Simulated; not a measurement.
# CH6Si (singlet): inputs that go wrong at distance C1–H5 along a hydrogen transfer = 1.144 Å

2 inputs are run for CH6Si (singlet) as typed; the log has to tell whether the result can be used and what must change.

The runs use an electronic-structure code, Gaussian basis; the settings change from run to run.

**1. The geometry**

The geometry derives from fragments relaxed apart (PBE0/def2-TZVP) and kept rigid, so it is no stationary point. A hydrogen atom is moved between rigid fragments.

8 atoms, charge 0, spin multiplicity 1.

Atoms are counted from 1 here; the program's logs count them from 0.

Bond lengths: C1–H2 1.090 Å, C1–H3 1.090 Å, C1–H4 1.090 Å, C1–H5 1.144 Å, Si6–H7 1.526 Å, Si6–H8 1.526 Å. Angles: H2–C1–H3 109.5°, H2–C1–H4 109.5°, H2–C1–H5 109.5°, H3–C1–H4 109.5°, H3–C1–H5 109.5°, H4–C1–H5 109.5°, H7–Si6–H8 91.2°.

**2. Attempt 1**

in.yaml

```yaml
crystal:
  periodic: [false, false, false]
  atoms:
    - {symbol: C, position_ang: [-1.925583, 0.038195, -0.000001]}
    - {symbol: H, position_ang: [-2.288789, 1.065495, 0.000000]}
    - {symbol: H, position_ang: [-2.288789, -0.475456, 0.889668]}
    - {symbol: H, position_ang: [-2.288789, -0.475456, -0.889669]}
    - {symbol: H, position_ang: [-0.781583, 0.038195, 0.000000]}
    - {symbol: Si, position_ang: [0.983417, 0.038195, 0.000000]}
    - {symbol: H, position_ang: [1.595597, -0.836090, 1.090013]}
    - {symbol: H, position_ang: [1.595597, -0.836089, -1.090012]}
basis:
  gaussian: {orbitals: cc-pVDZ}
correlation: {active_space: {window: {electrons: 2, orbitals: 2}, places: [1, 2]}}
scf: {lower_state_search: off}
```

The run is started by

```bash
$ dft run in.yaml --threads 1 --pin off --events-out ev --progress --plain --max-ram 2393MiB
```

The log of the run:

```text
Error: invalid value for `correlation.active_space`: name one of window, places and ras
```

Run time: 0.03 s. Hardware: 1 thread of Intel Xeon Platinum 8259CL at 2.50GHz, shared host.

**Diagnosis.** The run was refused. The active space is defined twice. Fix: keep one definition.

**3. Attempt 2**

in.yaml

```yaml
crystal:
  periodic: [false, false, false]
  atoms:
    - {symbol: C, position_ang: [-1.925583, 0.038195, -0.000001]}
    - {symbol: H, position_ang: [-2.288789, 1.065495, 0.000000]}
    - {symbol: H, position_ang: [-2.288789, -0.475456, 0.889668]}
    - {symbol: H, position_ang: [-2.288789, -0.475456, -0.889669]}
    - {symbol: H, position_ang: [-0.781583, 0.038195, 0.000000]}
    - {symbol: Si, position_ang: [0.983417, 0.038195, 0.000000]}
    - {symbol: H, position_ang: [1.595597, -0.836090, 1.090013]}
    - {symbol: H, position_ang: [1.595597, -0.836089, -1.090012]}
basis:
  gaussian: {orbitals: def2-SVP}
correlation: {method: sc_nevpt2, electrons: all, active_space: {window: {electrons: 2, orbitals: 2}, states: [{multiplicity: 1, weights: [1, 1]}], root: 2}}
```

Launched as before.

The log of the run:

```text
Error: the active space averages no state 2, counted from zero
```

It took 0.03 s on 1 thread of Intel Xeon Platinum 8259CL at 2.50GHz, shared host.

What is wrong: The run was refused. The root asked for lies beyond the states averaged. To mend it, average more states or name a lower root.

**4. How the runs ended**

| attempt | level | ended | cause | time |
| --- | --- | --- | --- | --- |
| 1 | CASSCF(2,2)/cc-pVDZ | refused | the active space is defined twice | 0.03 s |
| 2 | NEVPT2(2,2)/def2-SVP | refused | the root asked for lies beyond the states averaged | 0.03 s |

2 refused.
